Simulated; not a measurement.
# Reading a saddle point

A first-order saddle point of C$_{4}$H$_{10}$FO (charge -1), singlet, PBE0-D4/def2-TZVPD, with one imaginary mode of 514i cm⁻¹:

```
16
angstrom
F -1.0127 0.1041 2.5760
C -0.0413 0.0851 0.9656
C -0.8713 1.1333 0.2995
C -0.3401 -1.3542 0.7071
O 1.4703 0.1954 -0.3726
C 1.1939 0.1309 -1.6929
H 0.7849 0.3663 1.5861
H -0.3843 2.1076 0.3616
H -1.8426 1.1858 0.7943
H -1.0199 0.8953 -0.7576
H 0.2932 -1.9933 1.3229
H -1.3824 -1.5561 0.9648
H -0.1722 -1.6044 -0.3440
H 0.4300 -0.6426 -1.9716
H 0.8068 1.0805 -2.1396
H 2.0879 -0.1337 -2.2996
```

Computed with an electronic-structure code (basis: def2-TZVPPD and def2-QZVPPD); correlated methods freeze the cores. Extrapolation: Hartree–Fock as exp(−7.88 √X), correlation as X^−2.97.

Which contacts change along the imaginary mode, and what lies on either side? (A judgement: the text doesn't fix the answer.)

The calculation gives: The step is [C₃H₇F ([CH3][CH]([CH3])[F]) + CH₃O ([CH3][O])]⁻ → [C₄H₁₀O ([CH3][O][CH]([CH3])[CH3]) + F]⁻, with the molecules in contact on both sides. Shortening one way: C2–O5; lengthening the same way: F1–C2.
```csv
pair,one side (Å),saddle (Å),other side (Å)
C2–O5,3.37,2.02,1.45
F1–C2,1.42,1.88,3.24
```

Which side is lower, and how far does the saddle lie above each? (An estimate is asked for; the value comes from the calculation.)

By the calculation: The side with C2–O5 short is lower by 14.02 kcal/mol; the saddle lies 34.04 kcal/mol above it and 20.02 kcal/mol above the other (CCSD(T) at an estimated basis limit (MP2 extrapolated from triple and quadruple zeta, plus CCSD(T) − MP2 in triple zeta); electronic energies).

T1 diagnostic: at most 0.019.

Labels in which every atom is bracketed show which atoms are joined, not bond orders.

For scale, one of the runs: CCSD(T)/def2-TZVPPD, 398 basis functions, launched by `dft run in.yaml --threads 2 --pin off --events-out ev --progress --plain --max-ram 20480MiB --backend cuda --devices 0, --max-vram 18GiB`. Time: 18 s of wall clock on 2 CPU threads and a share of one NVIDIA H100; the host was shared. Peak host memory: 0.92 GiB.
